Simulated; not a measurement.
System: CH7Si2, net charge 0, doublet state. It need not be the lowest isomer of its formula. 
Geometry from a B3LYP-D3(BJ)/def2-TZVP optimisation:
```xyz
10

Si     1.5005     0.6843     0.0023
C      0.3342    -0.7827    -0.1459
Si    -1.4819    -0.3238     0.0528
H      1.2158     1.6963    -1.0501
H      1.3829     1.3220     1.3410
H      0.5929    -1.5272     0.6120
H      0.4717    -1.2557    -1.1220
H     -1.8732     0.6544    -0.9887
H     -1.7074     0.2828     1.3855
H     -2.3485    -1.5228    -0.0743
```
Charge 0, spin multiplicity 2.


Property: enthalpy of formation at 298 K (from the atomisation energy, B3LYP-D3(BJ)/def2-TZVP harmonic zero-point and thermal terms from the program, and the atoms' enthalpies of formation in the G2/97 table, which holds older values for B and Si; no spin-orbit terms, and no core term in the frozen-core levels), in kcal/mol. Correlated levels leave the core frozen unless marked. Open shells are spin-unrestricted. Spin-orbit coupling is left out. Non-relativistic. The coupled-cluster limit lacks core correlation, which all-electron functionals hold. CBS marks a two-point X^-3 extrapolation of the correlation energy; Hartree-Fock from the larger set. [CCSD(T)-MP2]/basis is that difference in the basis named.

```tsv
level	program	enthalpy of formation at 298 K (kcal/mol)
HF/aug-cc-pV(T+d)Z	unnamed code	208.2
SVWN5/def2-TZVPD	unnamed code	-38.2
```

**Question.** Estimate the value at RI-MP2/CBS(aug-cc-pV(T+d)Z,aug-cc-pV(Q+d)Z)+[CCSD(T)-MP2]/aug-cc-pV(T+d)Z as computed with an electronic-structure code.

**Answer.** 37.8 kcal/mol, so SVWN5/def2-TZVPD differs from it by -76.0 kcal/mol.
